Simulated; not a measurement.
Breaking the O1–Cl2 bond in ClHO (SMILES OCl) (multiplicity 1 held, fragments rigid). Energies count from the point at 1.702 Å.
Geometry at that point (charge 0, multiplicity 1):
```
atom    x (Å)    y (Å)   z (Å)
----  -------  -------  ------
O     -1.0173   0.4304  0.0000
Cl     0.5707  -0.1808  0.0000
H     -1.5635  -0.3694  0.0000
```

R- and RO- levels are restricted; in cc, def2 and unpolarised 6-31G sets they are followed outwards from rest. Unrestricted levels (U-) break spin symmetry where that is lower. Curves can end on different states.

Cores are frozen in the correlated methods.

The values were computed with an electronic-structure code (Gaussian basis) for Hartree–Fock, density functionals and correlated methods. Values without a source in brackets are computed.

Energies in eV.

```tsv
R (Å)	U-HF/cc-pV(D+d)Z	U-MP2/cc-pV(D+d)Z	U-CCSD(T)/cc-pV(D+d)Z	R-CCSDT/cc-pV(D+d)Z
1.361	2.54	2.91	2.99	3.00
1.531	0.36	0.55	0.60	0.60
1.702	0.00	0.00	0.00	0.00
1.872	0.32	0.79	0.17	0.14
2.042	0.37	1.59	0.64	0.53
2.297	0.30	1.94	1.38	1.14
2.552	0.25	2.04	1.75	1.57
2.978	0.22	2.10	1.89	1.89
3.403	0.23	2.13	1.92	1.98
3.914	0.25	2.16	1.96	2.00
4.594	0.26	2.18	1.97	2.01
5.445	0.27	2.19	1.98	2.01
```

Doubts at one or more of the structures used: a spin-contaminated determinant (U-HF/cc-pV(D+d)Z, U-MP2/cc-pV(D+d)Z, U-CCSD(T)/cc-pV(D+d)Z); T1 above 0.05 (U-CCSD(T)/cc-pV(D+d)Z, R-CCSDT/cc-pV(D+d)Z); the program's own flag: other amplitudes (U-CCSD(T)/cc-pV(D+d)Z); a restricted determinant that unrestricted orbitals would lower (R-CCSDT/cc-pV(D+d)Z); other coupled-cluster roots lie near (R-CCSDT/cc-pV(D+d)Z).

The program is a code for electronic structure.
